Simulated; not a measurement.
C3H6O3, SMILES `COCOC=O` from Hartree–Fock to CCSD(T)

```tsv
atom	x (Å)	y (Å)	z (Å)
C1	-0.394	-0.725	-1.409
O2	0.009	-1.408	-0.239
C3	-0.090	-0.679	0.916
O4	0.979	0.278	1.038
C5	0.706	1.557	0.773
O6	-0.348	2.009	0.433
H7	-0.424	-1.464	-2.208
H8	0.315	0.064	-1.679
H9	-1.386	-0.278	-1.284
H10	0.054	-1.367	1.747
H11	-1.040	-0.141	0.992
H12	1.619	2.153	0.920
```

Charge 0, multiplicity 1. The structure was optimised at the PBE0-D4/def2-TZVP level. It is one conformer, not always the lowest. Frozen core, restricted reference. CBS rows extrapolate triple and quadruple zeta; past MP2 they add the triple-zeta difference.

| basis | HF (Eh) | MP2 corr. | CCSD corr. | (T) | CCSD(T) total |
| --- | --- | --- | --- | --- | --- |
| def2-TZVPP | ? | -1.19803 | -1.22409 | -0.05016 | ? |
| def2-QZVPP | ? | -1.28665 | – | – | – |
| CBS(def2) | ? | -1.35230 | ? | as TZ | ? |

Question: Fill in the withheld values. (An estimate is asked.)

Answer: Computed: def2-TZVPP HF (Eh): -341.81777; def2-TZVPP CCSD(T) total: -343.09202; def2-QZVPP HF (Eh): -341.83353; CBS(def2) HF (Eh): -341.83570; CBS(def2) CCSD corr.: -1.37836; CBS(def2) CCSD(T) total: -343.26422.

Wall-clock times of runs on this molecule (12 atoms): PBE0-D4/def2-TZVPP single point, 2.1 s; PBE0-D4/def2-TZVP relaxation, 19 s; MP2/def2-QZVPP single point, 20 s; CCSD(T)/def2-TZVPP single point, 2.5 min. They ran on 4 threads of Intel Xeon Platinum 8488C. The hosts were shared with other jobs. The program was a development build.
